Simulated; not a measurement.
Rock-salt TiN was calculated with r²SCAN (PAW).

Numerical settings: plane-wave cutoff 600 eV, 16×16×16 k mesh, Fermi–Dirac smearing 0.1 eV, finite displacements, no spin polarisation, scalar-relativistic PAW data made under PBE.

The cell has the measured lattice: a = 4.2350 Å, b = 4.2350 Å, c = 4.2350 Å, α = 90.00°, β = 90.00°, γ = 90.00°.

**Question.** Estimate the TO(Γ) frequency that the calculation returns.

**Answer.** 
- TO(Γ) frequency = 519 cm⁻¹

Note: the cell isn't this level's own, so it is under some stress, which shifts stiffness and frequencies.
